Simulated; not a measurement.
A nudged elastic band was laid between two geometries of CH₄MgN (7 atoms, charge 0, multiplicity 2).

Computed with UKS B3LYP-D4/def2-SVP.

```json
{
 "movable images": "7",
 "climbing image": "yes",
 "spring": "5.0 eV/Å²",
 "optimiser": "quadratic models (default)",
 "start path": "through a guess of the saddle point",
 "force threshold": "0.03 eV/Å",
 "iteration limit": "16",
 "end points": "relaxed"
}
```

Initial state:

```xyz
7
Properties=species:S:1:pos:R:3
N -0.258 -0.607 -0.756
C 0.379 -0.028 0.395
Mg -0.440 2.020 1.090
H -1.246 -0.808 -0.614
H -0.165 -0.042 -1.598
H 1.451 0.148 0.207
H 0.278 -0.684 1.275
```

Final state:

```xyz
7
Properties=species:S:1:pos:R:3
N -0.561 -0.074 -0.553
C 0.521 0.020 0.499
Mg -0.597 1.809 0.737
H -0.997 -0.997 -0.630
H -0.184 0.137 -1.478
H 1.529 -0.204 0.117
H 0.290 -0.691 1.308
```

**Question.** Which bonds break or form, and what moves?

**Answer.** Bonds formed: N1–Mg3. The height of N1 over the plane of its neighbours goes from 0.33 to -0.37 Å.

**Question.** What energy profile does the band end with?

**Answer.** The forces met the threshold. The highest image is number 3 of 0 to 8, 2.9 kcal/mol above the first end and 3.0 kcal/mol above the last; the last end lies 0.1 kcal/mol below the first. A vibrational analysis at the climbing image gives one clearly imaginary mode, 508i cm⁻¹: a first-order saddle point.

```
image  path coordinate (Å)  energy (kcal/mol)  N1–Mg3 (Å)  height of N1 over the plane of its neighbours (Å)
    0                 0.00                0.0        3.22                                               0.33
    1                 0.15                0.4        3.27                                               0.26
    2                 0.30                2.0        3.20                                               0.10
    3                 0.44                2.9        3.10                                              -0.06
    4                 0.68                1.5        2.91                                              -0.29
    5                 0.92                0.8        2.73                                              -0.36
    6                 1.15                0.3        2.65                                              -0.37
    7                 1.39                0.1        2.48                                              -0.37
    8                 1.62               -0.1        2.28                                              -0.37
```

**Question.** What is the geometry of the highest image?

**Answer.** 
```xyz
7
Properties=species:S:1:pos:R:3
N -0.397 -0.372 -0.724
C 0.369 0.003 0.408
Mg -0.389 2.080 1.178
H -1.194 -0.985 -0.636
H -0.075 -0.176 -1.660
H 1.437 0.139 0.180
H 0.250 -0.689 1.255
```

**Question.** What are the harmonic wavenumbers there?

**Answer.** 508i, 131, 170, 278, 449, 927, 949, 1146, 1303, 1431, 1591, 3039, 3125, 3619, 3743 cm⁻¹.

The band took 11 iterations and roughly 11 core-minutes.

Time of the run: 16 min on 1 thread of Intel(R) Xeon(R) Processor @ 2.50GHz (Skylake/Cascade Lake) (shared host), peak memory 0.17 GiB.
